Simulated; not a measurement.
in.yaml

```yaml
crystal:
  periodic: [false, false, false]
  atoms:
    - {symbol: N, position_ang: [-0.704780, 0.000000, 0.915942]}
    - {symbol: Mg, position_ang: [0.410534, 0.000000, -0.599600]}
    - {symbol: H, position_ang: [-0.105544, 0.000000, 1.730213]}
basis:
  gaussian: {orbitals: STO-3G}
magnetization: {spin_polarized: true, initial_magnetization: 2}
hamiltonian: {xc: {name: PBE}}
correlation: {method: ccsdt_q_b, electrons: outside_noble_gas, diis_vectors: 4}
```

```sh
$ dft run in.yaml --threads 1 --pin off --events-out ev --progress --plain --max-ram 2393MiB
```

The program prints:

```
242 factors; integrals over basis functions are off by at most 9.2e-8 eV
mean field evaluation 1: about -6850.2794 eV, gradient 1.6e1 eV
mean field evaluation 2: about -6850.2668 eV, gradient 1.6e1 eV
mean field evaluation 4: about -6852.5119 eV, gradient 2.0e0 eV
mean field evaluation 8: about -6852.5389 eV, gradient 2.1e-2 eV
mean field evaluation 16: about -6852.5389 eV, gradient 5.8e-6 eV
mean field -6852.53889618 eV, -251.8261596170 hartree, gradient 5.8e-6 eV, S^2 2.003081; 2 other end points of the search recorded, 0 dependent functions left out
6 core orbitals not correlated: weight in the atoms' cores, before any rotation towards them, 1.000 or more for the frozen orbitals, at most 0.000 for the correlated occupied ones
reference -6838.44761063 eV, -251.3083144242 hartree; 5, 3 occupied and 4, 6 virtual orbitals, 242 factors
second order -1.07176048 eV of doubles, -0.22830854 eV of singles
cycle   1  -1.43359092 eV  change   -1.4e-1 eV  update   5.4e-2
cycle   2  -1.55749028 eV  change   -1.2e-1 eV  update   2.5e-2
cycle   3  -1.62105293 eV  change   -6.4e-2 eV  update   1.2e-2
cycle   4  -1.62873670 eV  change   -7.7e-3 eV  update   4.5e-3
cycle   5  -1.62981070 eV  change   -1.1e-3 eV  update   2.5e-3
cycle   6  -1.62976236 eV  change    4.8e-5 eV  update   8.9e-4
cycle   7  -1.63008648 eV  change   -3.2e-4 eV  update   4.3e-4
cycle   8  -1.63001822 eV  change    6.8e-5 eV  update   2.1e-4
cycle   9  -1.63016426 eV  change   -1.5e-4 eV  update   1.0e-4
cycle  10  -1.63019038 eV  change   -2.6e-5 eV  update   5.2e-5
cycle  11  -1.63022548 eV  change   -3.5e-5 eV  update   2.4e-5
cycle  12  -1.63023714 eV  change   -1.2e-5 eV  update   1.4e-5
cycle  13  -1.63024194 eV  change   -4.8e-6 eV  update   6.1e-6
cycle  14  -1.63024480 eV  change   -2.9e-6 eV  update   3.2e-6
cycle  15  -1.63024445 eV  change    3.5e-7 eV  update   1.9e-6
cycle  16  -1.63024452 eV  change   -7.0e-8 eV  update   9.1e-7
perturbative correction -0.00037156 eV, -0.0000136547 hartree
Total energy: -6840.07822671 eV, -251.3682384601 hartree
```

Ran on 1 thread of Intel Xeon, shared host: 1.6 s wall, 0.1 GiB peak host memory.
